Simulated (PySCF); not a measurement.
PySCF input:

```python
from pyscf import gto, scf, dft

mol = gto.M(
    atom='''
    N     0.00224146   -0.00382052    0.11155442
    H    -0.00202883    0.95117179   -0.22808750
    H     0.80949996   -0.46442426   -0.29287493
    H    -0.82316134   -0.46000387   -0.25991854
    ''',
    basis='def2-tzvpd',
    charge=0,
    spin=0,
    verbose=4,
)

mf = dft.RKS(mol, xc='mn15').density_fit(auxbasis='def2-universal-jkfit')
mf.grids.level = 4
mf.conv_tol = 1e-9
mf.max_cycle = 100
mf.max_memory = 1500
mf.kernel()
if not mf.converged:
    mf = mf.newton()
    mf.kernel(mf.make_rdm1())
mf.analyze()
```

Task: Predict the final energy.

Result: -56.51129 Eh (MN15/def2-TZVPD).
